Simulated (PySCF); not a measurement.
Gas-phase reaction: 2 Si₂H₅ + C₄H₈ (1-butene) ⇌ CH₃SiH₃ + 3 H₂CSiH₂

Energies from PySCF, thermal terms from the rigid-rotor harmonic-oscillator model, ideal gas at 1 bar. † marks an energy on the PBE0/def2-TZVP geometry and frequencies. CCSD(T) freezes the core. Open shells (unrestricted): Si₂H₅ (multiplicity 2); the rest are closed-shell singlets. Si₂H₅, H₂CSiH₂: computed as isolated molecules; such fragments, hydroxides, amides, oligomers or adducts are transient or little studied in the gas. CCSD(T) isn't extrapolated to the basis-set limit.

PBE0/def2-SVP† gives ΔH°(298 K) = 175 kJ.

What do ωB97M-V/def2-TZVP†, CCSD(T)/def2-SVP†, PBE/def2-TZVP† give?

ωB97M-V/def2-TZVP†: 94 kJ; CCSD(T)/def2-SVP†: 132 kJ; PBE/def2-TZVP†: 117 kJ. For scale, ΔH°(298 K) is 175 kJ at this level, 94 kJ at ωB97M-V/def2-TZVP†, and runs from 64 to 252 kJ over the 19 levels computed.
